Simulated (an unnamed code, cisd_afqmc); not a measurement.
System: C, charge 0, triplet.

Property: first ionisation energy (C+ (doublet) against C (triplet)), in eV. Open shells are spin-unrestricted; no spin-orbit coupling. Cores are frozen in correlated methods. Rows without X2C or -DK are non-relativistic. AFQMC is phaseless with a CISD trial state; ± is one standard error, without the phaseless bias. Outlying blocks are dropped, and bars are widened where a walk drifts. Over all cases where full CI ran beside it in this data, AFQMC minus full CI had a median of +0.1 mEh and passed +0.4 mEh in a tenth of the cases. CBS(X,Y): correlation extrapolated as X^-3, Hartree-Fock from the larger set. A bracket is a step between two methods taken in the basis named. The functionals are non-relativistic, so their misses hold any scalar relativity. Double hybrids freeze cores in their MP2 part. '+ core + X2C': CCSD(T) terms for core correlation (cc-pwCVTZ) and scalar relativity (cc-pVTZ-DK). Full CI freezes restricted core orbitals, also for open shells; the composite that ends in it estimates full CI at the basis-set limit. For partners of very few electrons the exact lower level stands in for a higher one.

Measured: 11.26 eV (NIST values in pymatgen's periodic table), between the lowest fine-structure levels.

```json
[
 {"level": "B2PLYP/def2-TZVPD", "program": "unnamed code", "first ionisation energy (eV)": "11.34", "error against that value": "0.08"},
 {"level": "B2GP-PLYP/def2-TZVPD", "program": "unnamed code", "first ionisation energy (eV)": "11.32", "error against that value": "0.06"},
 {"level": "MP2/aug-cc-pVDZ", "program": "unnamed code", "first ionisation energy (eV)": "11.14", "error against that value": "-0.12"},
 {"level": "MP2/aug-cc-pVTZ", "program": "unnamed code", "first ionisation energy (eV)": "11.26", "error against that value": "0.00"},
 {"level": "CCSD/aug-cc-pVQZ", "program": "unnamed code", "first ionisation energy (eV)": "11.18", "error against that value": "-0.08"},
 {"level": "CCSD(T)/aug-cc-pVDZ", "program": "unnamed code", "first ionisation energy (eV)": "11.07", "error against that value": "-0.19"},
 {"level": "CCSD(T)/aug-cc-pVTZ", "program": "unnamed code", "first ionisation energy (eV)": "11.18", "error against that value": "-0.08"},
 {"level": "CCSDT(Q)/aug-cc-pVTZ", "program": "unnamed code", "first ionisation energy (eV)": "11.19", "error against that value": "-0.07"},
 {"level": "CCSDTQ/aug-cc-pVTZ", "program": "unnamed code", "first ionisation energy (eV)": "11.19", "error against that value": "-0.07"},
 {"level": "CCSDTQ/aug-cc-pVQZ", "program": "unnamed code", "first ionisation energy (eV)": "11.21", "error against that value": "-0.05"},
 {"level": "AFQMC/CISD/aug-cc-pVTZ", "program": "cisd_afqmc", "first ionisation energy (eV)": "11.19 ± 0.01", "error against that value": "-0.07"},
 {"level": "CCSD(T)/CBS(aug-cc-pVTZ,aug-cc-pVQZ) + [FCI - CCSD(T)]/aug-cc-pVQZ + core + X2C", "program": "unnamed code", "first ionisation energy (eV)": "11.25", "error against that value": "-0.01"}
]
```

The unnamed code is a quantum-chemistry and plane-wave program.
